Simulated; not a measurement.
Two isomers of C3H4S: A = `C=C=CS`, B = `CC1=CS1`.

Gas-phase electronic energies from the program, PBE0-D4/def2-TZVP geometries. CBS: MP2 limit from def2 TZ/QZ plus the TZ coupled-cluster correction, frozen cores. Functionals use def2-TZVPP. One conformer a species, not always the lowest.

Question: Which isomer does CCSD(T)/CBS put lower? Give the gap. (Estimate.)

Answer: The calculation gave: A, by 49.7 kJ/mol.

Question: Give E(B) − E(A) in kJ/mol with BLYP-D4, PBE-D4, CCSD/def2-TZVPP, r2SCAN-D4, ωB97M-V, B2PLYP, LDA (SPW92). (Best estimate.)

Answer: Computed: BLYP-D4 71.4, PBE-D4 55.3, CCSD/def2-TZVPP 57.4, r2SCAN-D4 60.0, ωB97M-V 53.0, B2PLYP 58.3, LDA (SPW92) 52.0. None reverses the order clearly.

Question: Does the order hold for the free energy at 298.15 K (harmonic terms from PBE0-D4)? (Best estimate.)

Answer: the program gave: Yes: G(B) − G(A) = +56.0 kJ/mol, for one conformer each.

Largest T1 diagnostic: 0.013.

From BLYP to BHLYP (50 % exact exchange), in def2-TZVPP and without D4, E(B) − E(A) moves by −7.6 kJ/mol. Leaving LDA and LC-ωPBE aside and taking each functional with its dispersion term where it has one, the values, not all of them listed here, spread over 27.9 kJ/mol, from PBE-QIDH to BLYP-D4. LDA lies −3.9 kJ/mol from PBE without D4.

Wall times of runs on species here (8 atoms): BLYP-D4/def2-TZVPP single point (2 runs), 1.7 to 1.8 s each; PBE0-D4/def2-TZVPP single point (2 runs), 2.1 to 2.2 s each; wB97M-V/def2-TZVPP single point (2 runs), 9 s each; PBE0-D4/def2-TZVP vibrational analysis (2 runs), 80 to 81 s each. They ran on 2 threads of Arm Neoverse V2. The hosts were shared, and the program was a development build.
